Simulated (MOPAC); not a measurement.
# S2F2 (SMILES FSSF): PM7-HH

Aim: the adiabatic ionisation energy of S2F2 at PM7-HH, from 2 runs. 

The results are computed with MOPAC 23.2.5.

3 further runs of the same task are left out: 1 that didn't finish, 2 set aside as unsound or not needed.

## (1) The molecule

S2F2 has 4 atoms, charge 0, and is taken as a singlet. As SMILES, `FSSF`. All atoms were displaced at random from a relaxed shape. The run starts from this shape.

Bond lengths: F1–S2 1.690 Å, S2–S3 1.913 Å, S3–F4 1.716 Å. Angles: F1–S2–S3 106.9°, S2–S3–F4 106.2°.

## (2) A geometry optimisation at PM7-HH

f2s2.mop

```
PM7-HH MULLIK DISP GNORM=0.05 BONDS CYCLES=300 AUX(PRECISION=6) T=10M THREADS=1
job F2S2
FSSF
F     -1.813229    -0.211913    -0.654312
S     -0.460502     0.800750    -0.630943
S      1.050498    -0.300697    -0.225297
F      1.229738    -0.259285     1.480314
```

Run with:

```
$ mopac f2s2.mop
```

f2s2.out:

```text
MOPAC v23.2.5
PM7-HH CALCULATION RESULTS
[...]
 *  GNORM      - EXIT WHEN GRADIENT NORM DROPS BELOW 0.050
[...]
           Empirical Formula: F2 S2  =     4 atoms
      MOLECULAR POINT GROUP   :   C2
[...]
 CYCLE:     1 TIME:   0.008 TIME LEFT: 10.00M  GRAD.:   104.714 HEAT: -61.11345
[...]
 CYCLE:    17 TIME:   0.008 TIME LEFT: 10.00M  GRAD.:     0.049 HEAT: -70.62587
[...]
     SCF FIELD WAS ACHIEVED
[...]
                              SUM =        -70.62587 KCAL/MOL = FINAL HEAT OF FORMATION
          TOTAL ENERGY            =      -1284.17394 EV
          ELECTRONIC ENERGY       =      -2647.73631 EV
          CORE-CORE REPULSION     =       1363.56237 EV
          COSMO AREA              =        101.06 SQUARE ANGSTROMS
          COSMO VOLUME            =         85.21 CUBIC ANGSTROMS
          GRADIENT NORM           =          0.04867          =       0.02433 PER ATOM
          IONIZATION POTENTIAL    =          9.665220 EV
          HOMO LUMO ENERGIES (EV) =         -9.665 -1.644
          NO. OF FILLED LEVELS    =         13
          MOLECULAR WEIGHT        =        102.1168         POINT GROUP:  C2
[...]
                             CARTESIAN COORDINATES
   1    F       -1.871209420    -0.078279028    -0.786481888
   2    S       -0.504743495     0.646137004    -0.623534161
   3    S        0.993575448    -0.227213315    -0.080211812
   4    F        1.419134782    -0.287528577     1.414387719
           Empirical Formula: F2 S2  =     4 atoms
      MOLECULAR POINT GROUP   :   C2
[...]
              NET ATOMIC CHARGES AND DIPOLE CONTRIBUTIONS
  ATOM NO.   TYPE          CHARGE      No. of ELECS.   s-Pop       p-Pop       d-Pop
    1          F          -0.308378        7.3084     1.97337     5.33501
    2          S           0.308331        5.6917     1.89594     3.43821     0.35752
    3          S           0.308433        5.6916     1.89594     3.43818     0.35745
    4          F          -0.308386        7.3084     1.97337     5.33502
 DIPOLE           X         Y         Z       TOTAL
 POINT-CHG.     1.394     1.162    -1.972     2.680
 HYBRID        -0.700    -0.584     0.990     1.346
 SUM            0.694     0.578    -0.982     1.334
[...]
 * JOB ENDED NORMALLY *
[...]
```

Run time: 0.12 s. Hardware: 1 thread of Arm Neoverse N1, shared host.

The path in brief:

```
step  energy from the first frame kept (eV)  largest force (eV/Å)
   0                                 0.0000                2.4882
   1                                -0.1517                3.4831
   2                                -0.3222                1.1389
   3                                -0.3601                0.5018
   4                                -0.3729                0.2776
   5                                -0.3800                0.2941
   6                                -0.3898                0.2284
   7                                -0.3948                0.1606
   8                                -0.4025                0.4768
   9                                -0.4089                0.1326
  10                                -0.4104                0.1000
  11                                -0.4120                0.0507
  12                                -0.4122                0.0385
  13                                -0.4124                0.0232
  14                                -0.4125                0.0151
  15                                -0.4125                0.0039
  16                                -0.4125                0.0016
```

After the run. Bond lengths: F1–S2 1.555 Å, S2–S3 1.817 Å, S3–F4 1.555 Å. Angles: F1–S2–S3 122.1°, S2–S3–F4 122.1°.

## (3) The doublet cation: a geometry optimisation at PM7-HH

calc.mop

```
gnorm=0.05 charge=1 uhf cycles=300 disp pm7-hh threads=1 aux(precision=6)
F2S2

F     -1.871209 1    -0.078279 1    -0.786482 1
S     -0.504743 1     0.646137 1    -0.623534 1
S      0.993575 1    -0.227213 1    -0.080212 1
F      1.419135 1    -0.287529 1     1.414388 1
```

Run with:

```
$ mopac calc.mop
```

calc.out:

```text
MOPAC v23.2.5
PM7-HH CALCULATION RESULTS
[...]
 *  GNORM      - EXIT WHEN GRADIENT NORM DROPS BELOW 0.050
[...]
           Empirical Formula: F2 S2  =     4 atoms
      MOLECULAR POINT GROUP   :   C2
[...]
 CYCLE:     1 TIME:   0.016 TIME LEFT:  2.00D  GRAD.:    80.260 HEAT:  145.9767
[...]
 CYCLE:    30 TIME:   0.008 TIME LEFT:  2.00D  GRAD.:     0.024 HEAT:  122.8921
[...]
     SCF FIELD WAS ACHIEVED
[...]
                              SUM =        122.89206 KCAL/MOL = FINAL HEAT OF FORMATION
          TOTAL ENERGY            =      -1275.78306 EV
          ELECTRONIC ENERGY       =      -2639.59377 EV
          CORE-CORE REPULSION     =       1363.81071 EV
          COSMO AREA              =         97.89 SQUARE ANGSTROMS
          COSMO VOLUME            =         81.08 CUBIC ANGSTROMS
          GRADIENT NORM           =          0.02411          =       0.01205 PER ATOM
          IONIZATION POTENTIAL    =         16.084743 EV
          ALPHA SOMO LUMO (EV)    =        -16.361 -7.206
          BETA  SOMO LUMO (EV)    =        -16.085 -7.054
          NO. OF ALPHA ELECTRONS  =         13
          NO. OF BETA  ELECTRONS  =         12
          MOLECULAR WEIGHT        =        102.1168         POINT GROUP:  C2v
[...]
                             CARTESIAN COORDINATES
   1    F       -1.951338702     0.305768450    -1.139214550
   2    S       -0.608337267     0.200225827    -0.554535467
   3    S        0.787061732    -0.034531797     0.290808117
   4    F        1.902107463    -0.342620044     1.195517774
           Empirical Formula: F2 S2  =     4 atoms
      MOLECULAR POINT GROUP   :   C2v
[...]
              NET ATOMIC CHARGES AND DIPOLE CONTRIBUTIONS
  ATOM NO.   TYPE          CHARGE      No. of ELECS.   s-Pop       p-Pop       d-Pop
    1          F          -0.202310        7.2023     1.96614     5.23617
    2          S           0.702350        5.2976     1.79518     2.83792     0.66455
    3          S           0.702253        5.2977     1.79516     2.83802     0.66456
    4          F          -0.202293        7.2023     1.96615     5.23614
 DIPOLE           X         Y         Z       TOTAL
 POINT-CHG.     0.425     0.378    -0.597     0.825
 HYBRID        -0.259    -0.231     0.364     0.503
 SUM            0.166     0.147    -0.233     0.321
[...]
                    (S**2)  =    0.797196
[...]
 * JOB ENDED NORMALLY *
[...]
```

Run time: 0.26 s. Hardware: 1 thread of Arm Neoverse N1, shared host.

The path in brief:

```csv
step,energy from the first frame kept (eV),largest force (eV/Å)
0,0.0000,2.1411
2,-0.6061,1.9538
4,-0.8257,0.7515
6,-0.8821,0.3113
8,-0.9347,0.4433
10,-0.9786,0.4047
12,-0.9865,0.6369
14,-0.9964,0.1473
16,-0.9979,0.1904
18,-1.0003,0.0721
20,-1.0006,0.0333
22,-1.0010,0.0265
24,-1.0010,0.0111
26,-1.0010,0.0018
28,-1.0010,0.0023
29,-1.0010,0.0007
```

After the run. Bond lengths: F1–S2 1.469 Å, S2–S3 1.648 Å, S3–F4 1.469 Å. Angles: F1–S2–S3 171.3°, S2–S3–F4 171.3°.

## (4) Outcome

Level: PM7-HH.

| quantity | value |
| --- | --- |
| run 1, PM7-HH: total energy at the end | -47.19252 Eh |
| run 1, PM7-HH: dipole moment | 1.33 D |
| run 1, PM7-HH: HOMO energy | -9.66 eV |
| run 1, PM7-HH: LUMO energy | -1.64 eV |
| run 1, PM7-HH: HOMO–LUMO gap | 8.02 eV |
| run 1, PM7-HH: dispersion energy | -0.52 kJ/mol |
| run 1, PM7-HH: heat of formation | -70.6 kcal/mol |
| doublet cation: total energy at the end | -46.88416 Eh |
| doublet cation: HOMO energy (over α and β) | -16.09 eV |
| doublet cation: LUMO energy (over α and β) | -7.21 eV |
| doublet cation: dispersion energy | -0.44 kJ/mol |
| doublet cation: heat of formation | 122.9 kcal/mol |
| doublet cation: ⟨S²⟩ | 0.797 |
| adiabatic ionisation energy (to the doublet cation, no zero-point term) | 8.392 eV |

What this shows: The adiabatic ionisation energy (to the doublet cation, no zero-point term) is 8.39 eV (194 kcal/mol). The optimisation (run 1, PM7-HH) took 16 steps and changed the energy by -0.412 eV. Mulliken charges (run 1, PM7-HH) run from -0.32 on F4 to +0.32 on S3. The optimisation (doublet cation) took 29 steps and changed the energy by -1.001 eV.
